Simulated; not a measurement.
Relative stability

Two relaxed structures of CH$_{3}$NS$_{2}$, singlet (PBE0-D4/def2-TZVP; forces vanish, vibrations not checked).

A:

N1  (0.952, -1.627, 0.401)
C2  (0.283, -1.046, -0.339)
S3  (0.081, 2.261, 1.260)
S4  (-0.692, -0.217, -1.431)
H5  (0.996, 1.296, 1.454)
H6  (-0.799, 1.663, 2.079)
H7  (-0.648, 0.925, -0.690)
(Å)

B:

```
7
angstrom
N 1.1237 -1.2192 0.3015
C 0.2970 -0.2818 0.1495
S 0.3726 1.0643 1.2866
S -0.9403 -0.2585 -1.1277
H 1.0745 -1.9079 -0.4457
H -0.8656 1.5295 1.0665
H -1.0619 1.0736 -1.2307
```

Computed with an electronic-structure code (basis: def2-TZVPP); correlated methods freeze the cores. B3LYP uses VWN-RPA correlation.

Q: Which structure is lower at CCSD(T), and by how much? (Judge from chemistry; the value comes from the calculation.)

A: The calculation gives: B, by 2.71 kcal/mol (electronic energy, against the other). By their contacts, A is a complex of CHNS ([N][C][SH]) + H₂S and B is CH₃NS₂ ([NH][C]([SH])[SH]).

Q: Do the other methods give the same order? (Judge from chemistry; the calculation decides.)

A: By the calculation: Not all: HF gives the other order.

| method | E(B) − E(A) (kcal/mol) |
| --- | --- |
| PBE-D4 | -9.75 |
| r2SCAN-D4 | -9.32 |
| PBE0-D4 | -10.40 |
| B3LYP-D4 | -5.54 |
| wB97M-V | -5.79 |
| HF | 0.89 |
| MP2 | -2.39 |
| CCSD | -1.93 |
| CCSD(T) | -2.71 |

T1 diagnostic: at most 0.015.

Labels in which every atom is bracketed show which atoms are joined, not bond orders.

For scale, one of the runs: CCSD(T)/def2-TZVPP, 188 basis functions, launched by `dft run in.yaml --threads 2 --pin off --events-out ev --progress --plain --max-ram 4352MiB`. Time: 31 s of wall clock on 2 CPU threads of an Intel Xeon Platinum 8488C; the host was shared. Peak host memory: 1.9 GiB.
